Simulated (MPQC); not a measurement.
**OH (SMILES [OH]): UHF/aug-cc-pVTZ**

Aim: the vertical electron affinity of OH at UHF/aug-cc-pVTZ, from 2 runs. 

Program for the calculation: MPQC 2.3.1.

12 further runs of the same task are left out: 1 that didn't finish, 11 set aside as unsound or not needed.

### 1 The system as given

The species is OH (2 atoms), meant as a doublet with charge 0. SMILES: `[OH]`. Geometry: relaxed at PBE0-D4/def2-TZVP.

Bond lengths: O1–H2 0.973 Å.

### 2 The energy at UHF/aug-cc-pVTZ

The input, job.in:

```
% emacs should use -*- KeyVal -*- mode
molecule<Molecule>: (
   symmetry = c1
   unit = bohr
   { atoms geometry } = {
      O  [ 0.78589930    -0.25161703     0.40544074 ]
      H  [ -0.78589930     0.25161703    -0.40544074 ]
   }
)
basis<GaussianBasisSet>: (
   name = "aug-cc-pVTZ"
   molecule = $:molecule
   basisdir = "."
   puream = yes
)
mpqc: (
   checkpoint = no
   savestate = no
   restart = no
   do_energy = yes
   do_gradient = no
   optimize = no
   mole<UHF>: (
      molecule = $:molecule
      basis = $:basis
      total_charge = 0
      multiplicity = 2
      memory = 1000000000
      print_evals = yes
      print_npa = yes
      maxiter = 120
      value_accuracy = 1e-08
      guess_wavefunction<HSOSHF>: (
         molecule = $:molecule
         total_charge = 0
         multiplicity = 2
         memory = 1000000000
         value_accuracy = 1e-3
         basis<GaussianBasisSet>: (
            name = "STO-3G"
            molecule = $:molecule
         )
         guess_wavefunction<ExtendedHuckelWfn>: (
            molecule = $:molecule
            total_charge = 0
            multiplicity = 2
            basis<GaussianBasisSet>: (
               name = "STO-3G"
               molecule = $:molecule
            )
         )
      )
   )
)
```

The basis set aug-cc-pVTZ is read from a file made from the Basis Set Exchange's data (not shown).

Command:

```bash
$ mpqc job.in > job.out
```

Log:

```text
MPQC: Massively Parallel Quantum Chemistry
                                   Version 2.3.1

  Using IntegralV3 by default for molecular integrals evaluation

      HSOSSCF::init: total charge = 0

      docc = [ 4 ]
      socc = [ 1 ]

  USCF::init: total charge = 0

  alpha = [ 5 ]
  beta  = [ 4 ]

  Molecular formula HO

  The following keywords in "job.in" were ignored:
    mpqc:mole:guess_wavefunction:guess_wavefunction:multiplicity

  MPQC options:
    matrixkit     = <ReplSCMatrixKit>
    restart       = no
    checkpoint    = no
    savestate     = no
    do_energy     = yes
    do_gradient   = no
    optimize      = no
    write_pdb     = no
    print_mole    = yes
    print_timings = yes

  SCF::compute: energy accuracy = 1.0000000e-08

  nuclear repulsion energy =    4.3505742491

  Projecting guess wavefunction into the present basis set

      SCF::compute: energy accuracy = 1.0000000e-03

      nuclear repulsion energy =    4.3505742491

      Using symmetric orthogonalization.
      n(basis):             6
      Maximum orthogonalization residual = 1.65002
      Minimum orthogonalization residual = 0.379885
      Using symmetric orthogonalization.
      n(basis):             6
      Maximum orthogonalization residual = 1.65002
      Minimum orthogonalization residual = 0.379885
      Using guess wavefunction as starting vector
          docc = [ 4]
          socc = [ 1]

      Beginning iterations.  Basis is STO-3G.
      iter     1 energy =  -65.5391210188 delta = 7.93035e-01
      iter     2 energy =  -74.3199489342 delta = 3.81992e-01
      iter     3 energy =  -74.3564656277 delta = 7.82020e-02
      iter     4 energy =  -74.3613736872 delta = 3.26953e-02
      iter     5 energy =  -74.3618546753 delta = 1.18244e-02
      iter     6 energy =  -74.3618673944 delta = 1.94318e-03

      HOMO is     5   A =  -0.082072
      LUMO is     6   A =   0.634007

      total scf energy =  -74.3618673944

      Projecting the guess density.

        The number of electrons in the guess density = 9
        Using symmetric orthogonalization.
        n(basis):            69
        Maximum orthogonalization residual = 5.67654
        Minimum orthogonalization residual = 0.000494208
        The number of electrons in the projected density = 8.99289

      Projecting the guess density.

        The number of electrons in the guess density = 9
        The number of electrons in the projected density = 8.99289

  Beginning iterations.  Basis is aug-cc-pVTZ.
  iter     1 energy =  -75.1941398925 delta = 8.25934e-02
  iter     2 energy =  -75.3978009064 delta = 2.70675e-02
  iter     3 energy =  -75.4163887919 delta = 5.53539e-03
  iter     4 energy =  -75.4201794178 delta = 2.37853e-03
  iter     5 energy =  -75.4212425455 delta = 1.19233e-03
  iter     6 energy =  -75.4214706746 delta = 5.69101e-04
  iter     7 energy =  -75.4215034738 delta = 1.77278e-04
  iter     8 energy =  -75.4215123744 delta = 9.85009e-05
  iter     9 energy =  -75.4215138504 delta = 2.48490e-05
  iter    10 energy =  -75.4215142640 delta = 1.05597e-05
  iter    11 energy =  -75.4215144493 delta = 5.12345e-06
  iter    12 energy =  -75.4215144790 delta = 1.26167e-06
  iter    13 energy =  -75.4215144874 delta = 5.08383e-07
  iter    14 energy =  -75.4215144904 delta = 2.74816e-07
  iter    15 energy =  -75.4215144912 delta = 1.20211e-07
  iter    16 energy =  -75.4215144914 delta = 5.13844e-08
  iter    17 energy =  -75.4215144914 delta = 1.65015e-08

  <S^2>exact = 0.750000
  <S^2>      = 0.757130

  total scf energy =  -75.4215144914
Value of the MolecularEnergy:  -75.4215144914

  Function Parameters:
    value_accuracy    = 4.485872e-09 (1.000000e-08) (computed)
    gradient_accuracy = 0.000000e+00 (1.000000e-06)
    hessian_accuracy  = 0.000000e+00 (1.000000e-04)

  Molecule:
    Molecular formula: HO
    molecule<Molecule>: (
      symmetry = c1
      unit = "bohr"
      {  n atoms                        geometry                     }={
         1     O [    0.7858993000    -0.2516170300     0.4054407400]
         2     H [   -0.7858993000     0.2516170300    -0.4054407400]
      }
    )
    Atomic Masses:
       15.99491    1.00783

  Electronic basis:
    GaussianBasisSet:
      nbasis = 69
      nshell = 22
      nprim  = 39
      name = "aug-cc-pVTZ"
  Natural Population Analysis:
     n   atom    charge     ne(S)     ne(P)     ne(D)     ne(F)
      1    O   -0.402388  3.878528  4.511284  0.011908  0.000668
      2    H    0.402388  0.594269  0.003022  0.000321

  SCF Parameters:
    maxiter = 120
    density_reset_frequency = 10
    level_shift = 0.250000

  UnrestrictedSCF Parameters:
    charge = 0
    nalpha = 5
    nbeta = 4
    alpha = [ 5 ]
    beta  = [ 4 ]

                          CPU Wall
mpqc:                    6.20 6.20
  NAO:                   0.01 0.01
  calc:                  6.17 6.17
    vector:              6.17 6.17
      density:           0.01 0.01
      evals:             0.08 0.08
      extrap:            0.05 0.05
      fock:              5.83 5.83
      vector:            0.00 0.00
        density:         0.00 0.00
        evals:           0.00 0.00
        extrap:          0.00 0.00
        fock:            0.00 0.00
  input:                 0.02 0.02
```

Wall time 6.6 s (1 thread of Arm Neoverse N1, shared host); peak memory 0.44 GiB.

### 3 The singlet anion, same level

The input, mol.in:

```
% emacs should use -*- KeyVal -*- mode
molecule<Molecule>: (
  symmetry = c1
  unit = angstrom
  { atoms geometry } = {
    O  [ 0.415880    -0.133150     0.214550 ]
    H  [ -0.415880     0.133150    -0.214550 ]
  }
)
basis<GaussianBasisSet>: (
  name = "aug-cc-pVTZ"
  molecule = $:molecule
  basisdir = "."
  puream = yes
)
mpqc: (
  checkpoint = no
  savestate = no
  restart = no
  do_energy = yes
  do_gradient = no
  optimize = no
  mole<CLHF>: (
    molecule = $:molecule
    basis = $:basis
    total_charge = -1
    memory = 1000000000
    print_evals = yes
    print_npa = yes
    maxiter = 120
    value_accuracy = 1e-08
    guess_wavefunction<CLHF>: (
      molecule = $:molecule
      total_charge = -1
      memory = 1000000000
      value_accuracy = 1e-3
      basis<GaussianBasisSet>: (
        name = "STO-3G"
        molecule = $:molecule
      )
    )
  )
)
```

The basis set aug-cc-pVTZ is read from a file made from the Basis Set Exchange's data (not shown).

Command:

```bash
$ mpqc mol.in > mol.out
```

Log:

```text
MPQC: Massively Parallel Quantum Chemistry
[...]
      CLSCF::init: total charge = -1
[...]
      nbasis = 6
[...]
      iter     1 energy =  -73.7158555527 delta = 9.27286e-01
[...]
  LUMO is     6   A =   0.178697
  total scf energy =  -75.4117413135
Value of the MolecularEnergy:  -75.4117413135
[...]
      symmetry = c1
[...]
```

It took 4.8 s on 1 thread of Arm Neoverse N1, shared host; peak memory 0.35 GiB.

### 4 Results

At UHF/aug-cc-pVTZ:

| quantity | value |
| --- | --- |
| doublet OH: total energy | -75.42151 Eh |
| doublet OH: ⟨S²⟩ | 0.757 |
| singlet anion: total energy | -75.41174 Eh |
| singlet anion: HOMO energy | -2.97 eV |
| singlet anion: LUMO energy | 4.86 eV |
| singlet anion: HOMO–LUMO gap (to an unbound level, set by the basis) | 7.83 eV |
| vertical electron affinity (to the singlet anion) | -0.266 eV |

What this shows: The anion lies 0.27 eV (6.1 kcal/mol) above the neutral: the electron isn't bound at this level, and such a value depends on the basis. Hartree–Fock misses the correlation that binds many anions.
